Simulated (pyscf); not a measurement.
# Four-centre exchange: Cl–SiH(Cl)–Cl (SMILES Cl[SiH](Cl)Cl) + H₂O (SMILES O) -> Cl–SiH(Cl)–Cl (SMILES Cl[SiH](Cl)Cl) + H₂O (SMILES O)

Gas phase, singlet surface, charge 0. Bonds broken: Si2–H7, H5–O6. Bonds formed: Si2–H5, O6–H7. Single points on ωB97X-D3(BJ)/def2-SVP structures (PySCF, gas phase).

Transition state (Å):

```xyz
8

Cl    -0.0838    -0.9656     2.1547
Si    -1.0745    -0.4845     0.3737
Cl    -1.4018    -2.3482    -0.5391
Cl    -2.9815     0.0983     1.0151
H     -0.6399     1.1971    -1.1952
O      0.3318     1.3690    -1.5188
H      0.5903     0.7249    -0.7464
H      0.4130     0.8146    -2.3243
```

One imaginary mode, 1018i cm⁻¹; descent along it reached the two sides named, in the forms told below.

```tsv
bond	change	reactant side (Å)	saddle	product side
Si2–H7	breaks	1.467	2.343	3.2
H5–O6	breaks	0.966	1.039	2.6
Si2–H5	forms	3.1	2.341	1.464
O6–H7	forms	2.6	1.038	0.966
```

Electronic energies relative to the separated reactants (eV):

```
level                   barrier  reaction energy  reverse barrier
----------------------  -------  ---------------  ---------------
ωB97X-D3(BJ)/def2-TZVP     2.65             0.00             2.65
PBE/def2-TZVP              2.25             0.00             2.25
r²SCAN/def2-TZVP           2.54             0.00             2.54
B3LYP-D3(BJ)/def2-TZVP     2.52             0.00             2.52
PBE0-D3(BJ)/def2-TZVP      2.43             0.00             2.43
M06-2X/def2-TZVP           2.63             0.00             2.63
ωB97M-D3(BJ)/def2-TZVP     2.59             0.00             2.59
HF/def2-TZVP               3.39             0.00             3.39
```

With ωB97M-D3(BJ)/def2-TZVP energies and thermal terms (ideal gas, 1 atm, RRHO with modes under 100 cm⁻¹ raised to 100, one conformer, R ln 2 for chiral ones without a mode under 150 cm⁻¹), in eV:

| T (K) | ΔH‡ | ΔG‡ | ΔH | ΔG |
|---|---|---|---|---|
| 298 | 2.62 | 2.98 | 0.00 | 0.00 |
| 600 | 2.62 | 3.34 | 0.00 | 0.00 |
| 900 | 2.64 | 3.69 | 0.00 | 0.00 |
| 1200 | 2.66 | 4.04 | 0.00 | 0.00 |

On the reactant side the descent ends in a complex (not fully relaxed), 0.18 eV under the separated species and 2.83 eV under the saddle at ωB97X-D3(BJ)/def2-TZVP. On the product side the descent ends in a complex (not fully relaxed), 0.18 eV under the separated species and 2.83 eV under the saddle at ωB97X-D3(BJ)/def2-TZVP. The same reactants have a lower exit, to HCl + HO–SiH(Cl)–Cl (barrier +0.74 eV at ωB97M-D3(BJ)/def2-TZVP, against +2.59 eV here). One saddle was located; it need not be the lowest between these sides.
